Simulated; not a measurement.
Species: SO, charge 0, multiplicity 3. SMILES: O=S

Atoms: O1, S2. Bonds: O1-S2.

Optimised bond lengths (Å) and angles (degrees) at several levels: HF/def2-TZVP with the program; PBE/def2-TZVP with the program; r2SCAN/def2-TZVP with the program; PBE0/def2-TZVP with the program; wB97X-V/def2-TZVP with the program.

| coordinate | HF/def2-TZVP | PBE/def2-TZVP | r2SCAN/def2-TZVP | PBE0/def2-TZVP | wB97X-V/def2-TZVP |
|---|---|---|---|---|---|
| O1-S2 | 1.443 | 1.505 | 1.490 | 1.480 | 1.479 |
